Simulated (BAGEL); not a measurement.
# C2H3Si (SMILES C#C[SiH2]) at ROHF/aug-cc-pVDZ (density fitting with qzvpp-jkfit)

Aim: the energy change on altering one bond length of C2H3Si at ROHF/aug-cc-pVDZ (density fitting with qzvpp-jkfit), from 2 runs. 

The results are computed with BAGEL 1.2.2.

1 further run of the same task is left out (set aside as unsound or not needed).

### Step 1. Starting point

C2H3Si has 6 atoms, charge 0, and is taken as a doublet. As SMILES, `C#C[SiH2]`. Geometry: relaxed at PBE0-D4/def2-TZVP.

Bond lengths: C1–C2 1.210 Å, C2–Si3 1.803 Å, C1–H4 1.066 Å, Si3–H5 1.484 Å, Si3–H6 1.484 Å. Angles: C1–C2–Si3 174.9°, C2–C1–H4 179.3°, C2–Si3–H5 111.4°, C2–Si3–H6 111.4°, H5–Si3–H6 112.5°.

### Step 2. The energy at ROHF/aug-cc-pVDZ (density fitting with qzvpp-jkfit)

Contents of job.json:

```json
{ "bagel": [

{
  "title": "molecule",
  "basis": "aug-cc-pvdz.json",
  "df_basis": "qzvpp-jkfit",
  "angstrom": true,
  "geometry": [
    { "atom": "C", "xyz": [       1.019700,      -1.302300,       0.535000 ] },
    { "atom": "C", "xyz": [       0.376000,      -0.354500,       0.145700 ] },
    { "atom": "Si", "xyz": [      -0.444500,       1.136900,      -0.449500 ] },
    { "atom": "H", "xyz": [       1.575400,      -2.144400,       0.879400 ] },
    { "atom": "H", "xyz": [      -1.137600,       0.894600,      -1.738800 ] },
    { "atom": "H", "xyz": [      -1.346900,       1.705600,       0.581800 ] }
  ]
},

{
  "title": "rohf",
  "nopen": 1
},

{
  "title": "print",
  "file": "orbitals.molden",
  "orbitals": true
}

]}
```

The basis set aug-cc-pVDZ is read from a file made from the Basis Set Exchange's data (not shown).

Command:

```sh
BAGEL_NUM_THREADS=1 BAGEL job.json > job.out
```

Standard output:

```text
* using 1 threads per process

  ===============================================================
  ===============================================================

  *** Geometry ***

  { "atom" : "C", "xyz" : [      1.926954,     -2.460990,      1.011003 ] },
  { "atom" : "C", "xyz" : [      0.710537,     -0.669908,      0.275333 ] },
  { "atom" : "Si", "xyz" : [     -0.839983,      2.148430,     -0.849432 ] },
  { "atom" : "H", "xyz" : [      2.977075,     -4.052329,      1.661825 ] },
  { "atom" : "H", "xyz" : [     -2.149752,      1.690549,     -3.285856 ] },
  { "atom" : "H", "xyz" : [     -2.545272,      3.223117,      1.099443 ] },

  Number of auxiliary basis functions:      332

  Since a DF basis is specified, we compute 2- and 3-index integrals:
    o Being stored without compression. Storage requirement is 0.027 GB

  Number of basis functions:      100
  Number of electrons      :       29

    * METHOD: MOLECULE                             0.10

  *** Open-shell HF ***

  === Nuclear Repulsion ===
    75.7625609477

      * DIIS with orbital gradients will be used.

  === ROHF iteration (aug-cc-pvdz.json) ===
      0       -366.07947383          0.03762139           0.06
      1       -366.22670194          0.02904529           0.06
      2       -366.28433651          0.01517020           0.06
      3       -366.31480159          0.00432638           0.06
      4       -366.31772643          0.00182763           0.06
      5       -366.31897535          0.00062919           0.06
      6       -366.31925938          0.00012316           0.06
      7       -366.31935422          0.00004383           0.06
      8       -366.31936075          0.00001454           0.06
      9       -366.31936185          0.00000403           0.06
     10       -366.31936223          0.00000117           0.06
     11       -366.31936249          0.00000057           0.06
     12       -366.31936253          0.00000024           0.06
     13       -366.31936255          0.00000010           0.06
     14       -366.31936254          0.00000004           0.06
     15       -366.31936253          0.00000003           0.06
     16       -366.31936253          0.00000001           0.06
     17       -366.31936253          0.00000001           0.06
    * SCF iteration converged.

    * S^2 (ROHF) is 0.7500

    * Permanent dipole moment:
           (   -0.102050,     0.180090,    -0.072158) a.u.

    * METHOD: ROHF                                 1.18

    * METHOD: PRINT                                0.02

  ===============================================================
```

Wall time 1.5 s (1 thread of Arm Neoverse V2, shared host); peak memory 0.094 GiB.

### Step 3. The distorted shape

Contents of hf.json:

```json
{ "bagel" : [

{
  "title" : "molecule",
  "basis" : "aug-cc-pvdz.json",
  "df_basis" : "qzvpp-jkfit",
  "angstrom" : "true",
  "geometry" : [
    { "atom" : "C", "xyz" : [       1.290425,      -1.472913,       0.225605 ] },
    { "atom" : "C", "xyz" : [       0.646725,      -0.525113,      -0.163695 ] },
    { "atom" : "Si", "xyz" : [      -0.173775,       0.966287,      -0.758895 ] },
    { "atom" : "H", "xyz" : [       1.846125,      -2.315013,       0.570005 ] },
    { "atom" : "H", "xyz" : [      -0.866875,       0.723987,      -2.048195 ] },
    { "atom" : "H", "xyz" : [      -1.346900,       1.705600,       0.581800 ] }
  ]
},

{
  "title" : "rohf",
  "charge" : 0,
  "nopen" : 1
},

{
  "title" : "print",
  "file" : "orbitals.molden",
  "orbitals" : "true"
}

]}
```

The basis set aug-cc-pVDZ is read from a file made from the Basis Set Exchange's data (not shown).

Command:

```sh
BAGEL_NUM_THREADS=1 BAGEL hf.json > hf.out
```

Standard output:

```text
* using 1 threads per process

  ===============================================================
  ===============================================================

  *** Geometry ***

  { "atom" : "C", "xyz" : [      2.438550,     -2.783402,      0.426332 ] },
  { "atom" : "C", "xyz" : [      1.222133,     -0.992320,     -0.309339 ] },
  { "atom" : "Si", "xyz" : [     -0.328387,      1.826018,     -1.434104 ] },
  { "atom" : "H", "xyz" : [      3.488671,     -4.374741,      1.077153 ] },
  { "atom" : "H", "xyz" : [     -1.638156,      1.368137,     -3.870528 ] },
  { "atom" : "H", "xyz" : [     -2.545272,      3.223117,      1.099443 ] },

  Number of auxiliary basis functions:      332

  Since a DF basis is specified, we compute 2- and 3-index integrals:
    o Being stored without compression. Storage requirement is 0.027 GB

  Number of basis functions:      100
  Number of electrons      :       29

    * METHOD: MOLECULE                             0.10

  *** Open-shell HF ***

  === Nuclear Repulsion ===
    74.3745479444

      * DIIS with orbital gradients will be used.

  === ROHF iteration (aug-cc-pvdz.json) ===
      0       -366.02612235          0.03838291           0.06
      1       -366.17425055          0.03118865           0.06
      2       -366.23826545          0.01676983           0.06
      3       -366.27511189          0.00455940           0.06
      4       -366.27830862          0.00181399           0.06
      5       -366.27959454          0.00062317           0.06
      6       -366.27989607          0.00013651           0.06
      7       -366.28000090          0.00004810           0.06
      8       -366.28001063          0.00001788           0.06
      9       -366.28001289          0.00000619           0.06
     10       -366.28001357          0.00000230           0.06
     11       -366.28001404          0.00000116           0.06
     12       -366.28001410          0.00000045           0.06
     13       -366.28001414          0.00000017           0.06
     14       -366.28001411          0.00000009           0.06
     15       -366.28001410          0.00000005           0.06
     16       -366.28001410          0.00000002           0.06
     17       -366.28001410          0.00000001           0.06
     18       -366.28001410          0.00000001           0.06
    * SCF iteration converged.

    * S^2 (ROHF) is 0.7500

    * Permanent dipole moment:
           (   -0.324688,     0.373676,     0.131212) a.u.

    * METHOD: ROHF                                 1.20

    * METHOD: PRINT                                0.02

  ===============================================================
```

Wall time 1.5 s (1 thread of Arm Neoverse V2, shared host); peak memory 0.095 GiB.

### Step 4. Results

Level: ROHF/aug-cc-pVDZ (density fitting with qzvpp-jkfit).

```
                                                          quantity          value
                                         first shape: total energy  -366.31936 Eh
                                        first shape: dipole moment         0.56 D
                                                 first shape: ⟨S²⟩          0.750
                                     distorted shape: total energy  -366.28001 Eh
                                    distorted shape: dipole moment         1.30 D
                                             distorted shape: ⟨S²⟩          0.750
energy change with the Si3–H6 bond stretched from 1.484 to 1.929 Å       1.071 eV
```

**Reading.** With the Si3–H6 bond stretched from 1.484 to 1.929 Å the energy rises by 1.07 eV (103 kJ/mol). The first shape isn't relaxed at this level, so the change isn't measured from a minimum.
